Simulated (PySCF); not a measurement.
This PySCF input asks for the NMR shieldings of `InChI=1S/C4H8P2/c1-3-6(2)4-5/h1H,4-5H2,2H3`; the geometry comes from GFN2-xTB.

```python
import basis_set_exchange as bse
import numpy as np
from pyscf import gto, dft
from pyscf.prop import nmr

atoms = """
C     1.229158    2.113422   -0.907430
C     0.701296    1.036715   -0.817261
P    -0.166637   -0.504103   -0.821952
C     1.268969   -1.585716   -0.362364
C    -0.907956   -0.342398    0.888244
P    -2.355701    0.822019    0.949370
H     1.713832    3.045616   -0.947630
H     1.957732   -1.631656   -1.204279
H     1.792550   -1.197590    0.510370
H     0.906698   -2.592006   -0.155162
H    -0.158877   -0.009746    1.614891
H    -1.268266   -1.328238    1.203282
H    -1.742471    1.846786    0.227548
H    -2.971004    0.326422   -0.199793
"""
names = dict.fromkeys(["C", "P", "H"], "pcSseg-1")
basis = {el: gto.basis.parse(bse.get_basis(n, elements=[el], fmt="nwchem")) for el, n in names.items()}
mol = gto.M(atom=atoms, basis=basis, charge=0, verbose=0)
mf = dft.RKS(mol, xc="PBE0")
mf.grids.level = 2
mf.grids.alignment = dft.numint.BLKSIZE   # the property module wants whole blocks of grid points
mf.conv_tol = 1e-9
mf.kernel()

calc = nmr.RKS(mf)   # GIAO
C = mf.mo_coeff
Co = C[:, mf.mo_occ > 0]
resp = mf.gen_response(singlet=True, hermi=2)
def vind(x):   # induced exchange potential for any number of trial vectors
    d = np.einsum("pi,xij,qj->xpq", C, 2 * x.reshape(-1, C.shape[1], Co.shape[1]), Co, optimize=True)
    return np.einsum("xpq,pi,qj->xij", resp(d - d.transpose(0, 2, 1)), C, Co, optimize=True).ravel()
mo1, _ = nmr.rhf.solve_mo1(calc, with_cphf=vind)
sigma = calc.kernel(mo1)
for i, s in enumerate(sigma):   # ppm
    print("%2d %-2s %9.2f" % (i, mol.atom_pure_symbol(i), np.trace(s) / 3))
```

Q: Give the expected output.

A: 
```
 0 C      86.31
 1 C      94.24
 2 P     387.07
 3 C     166.18
 4 C     165.96
 5 P     496.34
 6 H      29.35
 7 H      30.24
 8 H      30.14
 9 H      30.57
10 H      30.25
11 H      30.52
12 H      28.49
13 H      29.05
```

These numbers come from an equivalent density-fitted implementation of the same equations, which agrees with the script to about 0.01 ppm for H and up to a few tenths of a ppm for heavy atoms, so last digits may differ.

Size and cost of the density-fitted run: 156 basis functions, roughly 50 core-seconds.
